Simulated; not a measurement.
Species: CH₃NO, charge 0, singlet. CH3NO (SMILES O=CN).
B3LYP-D3(BJ)/def2-TZVP minimum from the program:
```
C
O 1 1.2093
N 1 1.3564 2 124.95
H 3 1.0045 1 121.30 2 180.00
H 3 1.0072 4 119.31 1 180.00
H 1 1.1056 2 122.73 3 180.00
```

Wanted: enthalpy of formation at 298 K (by atomisation, with harmonic B3LYP-D3(BJ) thermal terms and the atoms' measured values of the G2/97 table; no spin-orbit terms), in kcal/mol. UHF or UKS for unpaired electrons; spin-orbit terms are left out. CBS(X,Y): correlation extrapolated as X^-3, Hartree-Fock from the larger set (Q,5: extrapolated as (X+1)exp(-9√X)). A bracket is a step between two methods taken in the basis named. The functionals are non-relativistic, so their misses hold any scalar relativity. Double hybrids freeze cores in their MP2 part. '+ core + X2C': CCSD(T) terms for core correlation (cc-pwCVTZ) and scalar relativity (cc-pVTZ-DK). For partners of very few electrons the exact lower level stands in for a higher one.

Measured: -46.3 kcal/mol, -193.9 kJ/mol (CRC Handbook, as tabulated in the package chemicals); atomic spin-orbit terms, which the calculations lack, would raise the computed values.

How far off this value is PBE/def2-TZVPD, in which direction, and which of these levels come nearer: B3LYP/def2-TZVPD, PBE0/def2-TZVPD, wB97M-V/def2-TZVPD, B2PLYP/def2-TZVPD, CCSD(T)/CBS(cc-pVQZ,cc-pV5Z) + core + X2C?

PBE gives -68.3 kcal/mol, 22.0 kcal/mol below it. Errors of the others: B3LYP/def2-TZVPD -0.3; PBE0/def2-TZVPD -0.5; wB97M-V/def2-TZVPD -1.7; B2PLYP/def2-TZVPD 5.2; CCSD(T)/CBS(cc-pVQZ,cc-pV5Z) + core + X2C 1.1; CCSD(T)/CBS(cc-pVQZ,cc-pV5Z) + [CCSDT(Q) - CCSD(T)]/cc-pVDZ + core + X2C 0.2 kcal/mol. Nearer than PBE: B3LYP/def2-TZVPD, PBE0/def2-TZVPD, wB97M-V/def2-TZVPD, B2PLYP/def2-TZVPD, CCSD(T)/CBS(cc-pVQZ,cc-pV5Z) + core + X2C, CCSD(T)/CBS(cc-pVQZ,cc-pV5Z) + [CCSDT(Q) - CCSD(T)]/cc-pVDZ + core + X2C.
